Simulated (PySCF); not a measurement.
**Structure elucidation problem**

An unknown has the formula C3H3F3. Its calculated NMR data are:

$^{1}$H NMR (300 MHz, computed): δ 6.35 (m, 1H), 6.15 (m, 1H), 6.00 (m, 1H).

$^{13}$C{$^{1}$H} NMR (computed): δ 135.8 (CH, q, J = 34.4 Hz), 131.8 (C, q, J = 338.0 Hz), 131.0 (CH2, q, J = 5.4 Hz).

Gas phase, rapidly exchanging positions averaged, non-relativistic Hamiltonian, one computed conformer. Shielding tensors at PBE0/pcSseg-1 (GIAO); J: B3LYP/pcJ-1; structure optimised with GFN2-xTB; PySCF 2.14.

References, each an isolated molecule treated in the same way: TMS for $^{1}$H (σref 31.72) and $^{13}$C (σref 186.93).

Problem. Which candidate is it?
A. F/C=C(\F)CF
B. C=CC(F)(F)F
C. C=C(F)C(F)F
D. F/C=C/C(F)F

Solution. B. 

- The formula gives 1 degree of unsaturation (no ring in the answer).
- 3 carbon signals for 3 carbons: no two carbons are equivalent.
- Carbon types of the structure: 1 × C, 1 × CH, 1 × CH2, which accounts for all hydrogens.
- δC 135.8: alkene CH; the olefinic region.
- δC 131.8: CF3 carbon; 3 electronegative neighbours deshield it.
- δC 131.0: terminal =CH2 carbon; an sp2 carbon of a C=C bond.
- δH 6.35, 6.00: hydrogen on a terminal =CH2 carbon; a vinylic proton, deshielded by the sp2 carbon and the C=C anisotropy.
- δH 6.15: hydrogen on an alkene CH; attached to an sp2 carbon and in the plane of the double bond.

The others: C=C(F)C(F)F has carbons computed at 173.9, 117.6, 103.0; F/C=C(\F)CF would give 2 signals for carbon-bound and other non-exchanging H, not 3; F/C=C/C(F)F has carbons computed at 165.4, 118.2, 113.9, with a different DEPT pattern.

Common functionals overestimate the size of one-bond C–F couplings by tens of Hz; these are unscaled. Multiplet labels drop couplings under 1 Hz and merge nearly equal ones. Unscaled 3J(H,H) at this level run about 10 % above measured values. Shifts are as computed. Against solution values, carbons near 30 ppm lie about +3 ppm off and those near 130 ppm about +5 ppm. Of 1211 compounds with measured shifts, 218 miss one by over three times the rms of a fit or turn the order of signals round; such compounds aren't used in these exercises.

Wall-clock times with 9 atoms in the input: PBE0/pcSseg-1 NMR shielding (4 runs), 7.9 to 14 s each; B3LYP/pcJ-1 indirect spin-spin coupling, 34 s. They ran on one thread of Arm Neoverse N1 (where recorded). This isn't a like-for-like benchmark. Some hosts were shared with other jobs.
